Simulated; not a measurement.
Other spins and charges of AlS, quartet at one geometry

Geometry (PBE0/def2-TZVP stationary point for this spin):

```xyz
2

Al    0.0000    0.0000    0.0000
S     0.0000    0.0000    2.2408
```

Basis 6-31G. Only valence electrons are correlated (noble-gas cores frozen). Prefix R: restricted or restricted open-shell reference; prefix U: unrestricted. Active spaces: valence = (9e, 8o) chosen from the atoms' valence shells.

Gaps are energies of the second state less the first, at fixed atoms, for a selection of the levels run; each method lands on the state that its own search finds for that charge and spin.

HF rows: RHF is the determinant under the cluster runs, UHF is the lowest solution found. Coupled cluster chose its determinant by a search with trial CCSD, here up to 0.31 eV above the lowest Hartree–Fock solution of its kind, and MP2 stands on that determinant too. For open shells CISD and CISDTQ are restricted-active-space CI with the open shells as a complete middle space. The determinant of the AlS quartet fills πx and πy unequally, so it is a mixture of Σ and Δ, which weighs on every level built on one determinant.

Doublet less quartet: -2.522 eV at full CI (quartet A1, doublet A1, in C2v).

By full CI's occupations no single determinant describes the quartet well.

```
                            level  gap (eV)  error (meV)
                            UCCSD    -2.562          -40
                         RCCSD(T)    -2.608          -86
                          BCCD(T)    -2.618          -96
                           CISDTQ    -2.499           23
           NEVPT2 (valence space)    -2.535          -13
           MRCISD (valence space)    -2.519            3
         MRCISD+Q (valence space)    -2.516            6
MRCISD+Q(relaxed) (valence space)    -2.524           -2
                              PBE    -2.854         -332
                             PBE0    -2.610          -88
```

Removing an electron, to the triplet: 5.958 eV at full CI (quartet A1, triplet ion B2, in C2v).

By full CI's occupations no single determinant describes the quartet well.

```csv
level,gap (eV),error (meV)
RHF,6.185,227
UHF,6.036,78
RMP2,5.917,-41
UMP2,5.933,-25
CISD,5.859,-99
RCCSD,5.845,-113
UCCSD,5.831,-127
RCCSD(T),5.848,-110
UCCSD(T),5.849,-109
BCCD(T),5.849,-109
RCCSDT*,5.945,-13
UCCSDT*,5.945,-13
CISDTQ,5.953,-5
RCCSDT(Q)*,5.960,2
UCCSDT(Q)*,5.959,1
RCCSDTQ*,5.958,0
UCCSDTQ*,5.958,0
CASSCF (valence space),5.641,-317
NEVPT2 (valence space),5.862,-96
MRCISD (valence space),5.941,-17
MRCISD+Q (valence space),5.957,-1
PBE,6.240,282
PBE0,6.350,392
```

An asterisk marks runs whose energy the program itself flagged as in doubt.

PBE gives 4.257 eV for sextet less quartet. Estimate what full CI gives in 6-31G.

Full CI in 6-31G gives 3.764 eV, so against it PBE is off by 0.493 eV, of which a good part can be the reference's own basis and frozen-core error.

By full CI's occupations no single determinant describes the quartet well.

```csv
level,gap (eV),error (meV)
RHF,2.880,-884
UHF,2.888,-876
RMP2,3.423,-341
UMP2,3.424,-340
CISD,3.555,-209
RCCSD,3.578,-186
UCCSD,3.580,-184
RCCSD(T),3.639,-125
UCCSD(T),3.638,-126
BCCD(T),3.635,-129
RCCSDT*,3.751,-13
UCCSDT*,3.751,-13
CISDTQ,3.756,-8
RCCSDT(Q)*,3.766,2
UCCSDT(Q)*,3.767,3
RCCSDTQ*,3.764,0
UCCSDTQ*,3.764,0
CASSCF (valence space),3.494,-270
NEVPT2 (valence space),3.702,-62
MRCISD (valence space),3.748,-16
MRCISD+Q (valence space),3.760,-4
PBE0,4.070,306
```

Removing an electron, to the quintet: 9.526 eV at full CI (quartet A1, quintet ion B2, in C2v).

By full CI's occupations no single determinant describes the quartet well.

```json
{"level": "RCCSD(T)", "gap (eV)": "9.403", "error (meV)": "-123"}
{"level": "UCCSD(T)", "gap (eV)": "9.401", "error (meV)": "-125"}
{"level": "BCCD(T)", "gap (eV)": "9.399", "error (meV)": "-127"}
{"level": "RCCSDT*", "gap (eV)": "9.513", "error (meV)": "-13"}
{"level": "UCCSDT*", "gap (eV)": "9.513", "error (meV)": "-13"}
{"level": "CISDTQ", "gap (eV)": "9.518", "error (meV)": "-8"}
{"level": "RCCSDT(Q)*", "gap (eV)": "9.528", "error (meV)": "2"}
{"level": "RCCSDTQ*", "gap (eV)": "9.526", "error (meV)": "0"}
{"level": "PBE", "gap (eV)": "10.165", "error (meV)": "639"}
{"level": "PBE0", "gap (eV)": "10.063", "error (meV)": "537"}
```

In so small a basis the reference is far from its limit while semilocal and hybrid functionals are nearer theirs, so the functionals' errors here hold much of the reference's basis and frozen-core error, which can add to them or hide them. The set has no polarisation functions, which weighs most on the reference.

Full CI is exact within this basis and frozen core; it isn't the basis-set limit. The frozen core follows each run's orbitals, which can shift R against U totals by a few meV.

Cost: 114 timed runs behind this (inputs of 2 atoms) took 0.21 to 66 s of wall time each (median 1.9 s), on one thread of Intel Xeon Platinum 8488C. For example: PBE0/6-31G (5 runs), 0.51 to 2 s each; BCCD(T)/6-31G (5 runs), 0.66 to 1.8 s each; PBE/6-31G (5 runs), 0.51 to 3.1 s each; CCSD(T)/6-31G (10 runs), 0.6 to 4.2 s each; CCSDT(Q)/6-31G (10 runs), 2 to 6.5 s each; CCSDTQ/6-31G (10 runs), 13 to 37 s each. Launch command: `dft run in.yaml --threads 1 --pin off --events-out ev --progress --plain --max-ram 2393MiB`. Each time covers all that its run computed. The hosts were shared with other jobs. The program was a development build.
